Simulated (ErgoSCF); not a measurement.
# MgH2 (SMILES [MgH2]), run twice

Aim: the energy of MgH2 at BHandH/def2-SV(P).

Program for the calculation: ErgoSCF 3.8.

### 1 The structure to begin with

MgH2 has 3 atoms, charge 0, and is taken as a singlet. SMILES: `[MgH2]`. Geometry: a GFN2-xTB relaxation, a rough one for these elements and not checked as a minimum.

Bond lengths: Mg1–H2 1.627 Å, Mg1–H3 1.627 Å. Angles: H2–Mg1–H3 180.0°.

### 2 The input as first written

Contents of input.ego:

```
# single point, H2Mg
set_nthreads(1)
basis = "def2-SV(P)"
tmpdir = "."
scf.use_diagonalization = 1
scf.max_number_of_iterations = 5
scf.output_mulliken_pop = 1
molecule_inline
Mg     0.00015118     0.00001890     0.00005669
H      1.15980051     2.69278414     0.92469968
H     -1.15993279    -2.69280304    -0.92475638
EOF
run "BHandH"
```

The basis set def2-SV(P) is read from a file made from the Basis Set Exchange's data (not shown).

Started as:

```console
$ ergo input.ego
```

What it wrote:

```text
INMA ERGO version 3.8
INMA reading input from file input.ego
INMA  basis := def2-SV(P)
INMA Basis really set to def2-SV(P)
INMA  use_diagonalization := 1
INMA  max_number_of_iterations := 5
INMA  output_mulliken_pop := 1
INMA Mg (charge=12.0) 0.000151 0.000019 0.000057
INMA H (charge=1.0) 1.159801 2.692784 0.924700
INMA H (charge=1.0) -1.159933 -2.692803 -0.924756
INMA running BHandH
INDF      This is a DFT calculation of type: BHandH
INDF Weighted mixed functional:
INDF               HF exchange:    0.50000
INDF                       LYP:    1.00000
INDF                    Slater:    0.50000
INMA Running BHandH
INSC SCF_general constructor, number of basis functions: 22
INSC Min internuclear distance:      3.07420 a.u.  =      1.62680 Angstrom
INSC Max internuclear distance:      6.14867 a.u.  =      3.25374 Angstrom
INSC Euclidean norm of overlap matrix =          3.28341810261  (acc 1.49e-08)
INSC Euclidean norm of invCholFactor after truncation =          7.93753935477
INSC Beginning of SCF cycle 1
INDF Grid for charge 12: 39 radial points, 9210 total, r=22.197434
INDF Grid for charge 1: 29 radial points, 2902 total, r=12.621360
INDF Generating Turbo grid Radint = 5e-09 AngInt: [ 6 29 ]
INDF Grid pruned from 15014 to 14874 grid points.
INDF Electrons:  14.0000132   9e-07: xc energy -3.013795 (serial)
INSC nuclearEnergy, energy_2el, energy = 7.969197, 30.083797, -97.956133
INSC Energy   1 =        -97.95613256909
INSC maxabs FDS-SDF is      8.7
INDE E_HOMO =         -1.38747849948
INDE E_LUMO =         -1.22628319448
INSC Beginning of SCF cycle 2
INDF Electrons:  14.0000114   8e-07: xc energy -8.396155 (serial)
INSC nuclearEnergy, energy_2el, energy = 7.969197, 95.585694, -199.072716
INSC Energy   2 =       -199.07271591346
INSC maxabs FDS-SDF is    0.549
INSC using DIIS to get combined Fock matrix, number of iters used for DIIS:  2
INDE E_HOMO =         -0.24299118822
INDE E_LUMO =          0.06599410235
INSC Beginning of SCF cycle 3
INDF Electrons:  14.0000174   1e-06: xc energy -8.099807 (serial)
INSC nuclearEnergy, energy_2el, energy = 7.969197, 86.955256, -200.394054
INSC Energy   3 =       -200.39405392619  ( diff     -1.321338012733349 )
INSC maxabs FDS-SDF is   0.0825
INSC using DIIS to get combined Fock matrix, number of iters used for DIIS:  3
INDE E_HOMO =         -0.27574735081
INDE E_LUMO =          0.01409729937
INSC Beginning of SCF cycle 4
INDF Electrons:  14.0000165   1e-06: xc energy -8.114614 (serial)
INSC nuclearEnergy, energy_2el, energy = 7.969197, 87.831771, -200.422738
INSC Energy   4 =       -200.42273751704  ( diff     -0.028683590841240 )
INSC maxabs FDS-SDF is  0.00343
INSC using DIIS to get combined Fock matrix, number of iters used for DIIS:  4
INDE E_HOMO =         -0.30298678812
INDE E_LUMO =          0.00282791269
INSC Beginning of SCF cycle 5
INDF Electrons:  14.0000165   1e-06: xc energy -8.116325 (serial)
INSC nuclearEnergy, energy_2el, energy = 7.969197, 87.859211, -200.422818
INSC Energy   5 =       -200.42281801350  ( diff     -0.000080496461919 )
INSC maxabs FDS-SDF is 0.000743
TISC Main SCF loop took      0.33 usr cpu s       0.01 sys cpu s       0.34 wall s
INSC SCF: dipole_moment_x [atomic units] =       0.00019869
INSC SCF: dipole_moment_y [atomic units] =       0.00000985
INSC SCF: dipole_moment_z [atomic units] =       0.00007476
INSC Sum of Mulliken charges (electrons):      14.0000000
INSC Mulliken charge of atom 0 =      -0.0640557
INSC Mulliken charge of atom 1 =       0.0320577
INSC Mulliken charge of atom 2 =       0.0319980
INSC Sum of Mulliken atomic charges:       0.0000000
```

The script printed:

```text
Inline main molecule with 3 atoms.
```

Wall time 0.72 s (1 thread of Arm Neoverse V1, shared host); peak memory 0.26 GiB.

### 3 What went wrong

The run stopped without converging.

The fault: the iteration cap is too low for convergence. To mend it: raise the SCF iteration cap from 5.

### 4 Second attempt

Contents of run.inp:

```
# H2Mg
set_nthreads("env")
molecule_inline
Mg 0.00015118 0.00001890 0.00005669
H  1.15980051 2.69278414 0.92469968
H  -1.15993279 -2.69280304 -0.92475638
EOF
scf.output_mulliken_pop = 1
charge = 0
tmpdir = "."
scf.use_diagonalization = 1
basis = "def2-SV(P)"
scf.max_number_of_iterations = 100
run "BHandH"
```

The basis set def2-SV(P) is read from a file made from the Basis Set Exchange's data (not shown).

Started as:

```console
$ ergo run.inp
```

What it wrote:

```text
[...]
INDF Weighted mixed functional:
[...]
INSC Energy   1 =        -97.95613256909
[...]
INDE E_LUMO =          0.00322218383
[...]
INSC Energy   9 =       -200.42281961418  ( diff     -0.000000000000540 )
[...]
RESC CONVERGED after   9 iterations.
RESC FINAL ENERGY:       -200.42281961418
[...]
INSC SCF: dipole_moment_x [atomic units] =       0.00019749
INSC SCF: dipole_moment_y [atomic units] =       0.00000864
INSC SCF: dipole_moment_z [atomic units] =       0.00007411
[...]
```

Wall time 1 s (1 thread of Arm Neoverse V1, shared host); peak memory 0.26 GiB.

### 5 Results

Level: BHandH/def2-SV(P).

```
     quantity          value
 total energy  -200.42282 Eh
dipole moment         0.00 D
```
